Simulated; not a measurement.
Input file for the program: U-CCSD(T)/cc-pV(T+d)Z on CH4S (SMILES CS), a point of a bond scan (R = 1.458 Å). Files ending in .json are basis or fitting sets from the Basis Set Exchange.

Input:
```yaml
crystal:
  periodic: [false, false, false]
  atoms:
    - {symbol: C, position_ang: [-1.06958226, -0.43495700, 0.07830718]}
    - {symbol: S, position_ang: [0.25415847, 0.16802145, -0.02782760]}
    - {symbol: H, position_ang: [-1.21399815, -0.90357290, 1.04944709]}
    - {symbol: H, position_ang: [-1.78307393, 0.38050653, -0.02709364]}
    - {symbol: H, position_ang: [-1.24092581, -1.15563918, -0.71845383]}
    - {symbol: H, position_ang: [0.96305786, -0.96255407, 0.12257165]}
basis:
  gaussian:
    orbitals: cc-pV_T+d_Z.json
correlation: {method: ccsd_t, electrons: outside_noble_gas}
scf: {omitted_lower_state_checks: [cluster_reference]}
magnetization: {spin_polarized: true, initial_magnetization: 0}
```

Program output:

```
WARN dft: RAYON_NUM_THREADS=2 ignored (pool sized by the plan → 2); use --threads N
Functional definition: HF
these checks for a lower state are left out or cut short: cluster_reference
integrals: 0.34 GiB planned
695 factors; integrals over basis functions are off by at most 8.8e-4 eV
mean field: 0.29 GiB planned
mean field evaluation 1: about -11908.0562 eV, gradient 1.6e1 eV
mean field evaluation 2: about -11908.0604 eV, gradient 1.6e1 eV
mean field evaluation 4: about -11909.4450 eV, gradient 1.9e0 eV
mean field evaluation 8: about -11909.4725 eV, gradient 1.1e-4 eV
mean field -11909.47254225 eV, -437.6650433974 hartree, gradient 2.2e-6 eV, S^2 0.000000; 0 other end points of the search recorded, 0 dependent functions left out
6 core orbitals not correlated
reference -11909.47254225 eV, -437.6650433974 hartree; 7, 7 occupied and 112, 112 virtual orbitals, 695 factors
second order -9.98834507 eV of doubles, -0.00000000 eV of singles
coupled cluster: 0.82 GiB planned
cycle   1  -10.57148388 eV  change   -5.8e-1 eV  update   6.1e-2
cycle   2  -10.83664631 eV  change   -2.7e-1 eV  update   1.8e-2
cycle   3  -10.86372061 eV  change   -2.7e-2 eV  update   5.7e-3
cycle   4  -10.86252286 eV  change    1.2e-3 eV  update   1.5e-3
cycle   5  -10.86215861 eV  change    3.6e-4 eV  update   3.6e-4
cycle   6  -10.86210007 eV  change    5.9e-5 eV  update   1.2e-4
cycle   7  -10.86209148 eV  change    8.6e-6 eV  update   3.0e-5
cycle   8  -10.86209366 eV  change   -2.2e-6 eV  update   8.5e-6
perturbative correction -0.40972859 eV, -0.0150572478 hartree
Total energy: -11920.74436450 eV, -438.0792752248 hartree
Checks for a lower state left out: cluster_reference
```

The run converged.

Cost: very roughly 16 core-seconds.
